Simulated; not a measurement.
Trial structure: SiH3, start shape: pyramidal, angles summing to 284°.

```xyz
4

Si     0.0000     0.0000     0.5888
H      1.2563     0.0000    -0.1963
H     -0.6282     1.0880    -0.1963
H     -0.6282    -1.0880    -0.1963
```
Charge 0, spin multiplicity 2.

Q: Where does a relaxation with frozen-core CCSD(T)/def2-TZVP, unrestricted as run take it?

A: After 6 energy evaluations the energy has fallen by 12.2 kcal/mol and the intended bonds are there, in a shape that is pyramidal, angles summing to 334°. The end point (C3v): minimum.

Final geometry:
```xyz
4

Si     0.0000     0.0000     0.3354
H      1.4126     0.0000    -0.1118
H     -0.7063     1.2233    -0.1118
H     -0.7063    -1.2233    -0.1118
```

At the end point <S²> of the reference = 0.75. Bonds are judged by distance (1.2 times the sum of covalent radii, 1.32 for bridging hydrogen, 1.5 where pieces are held stiffly; atoms across a flat four-ring of two O, N, S or halogen bridges, and doubly bridged s-block atoms, are not joined).
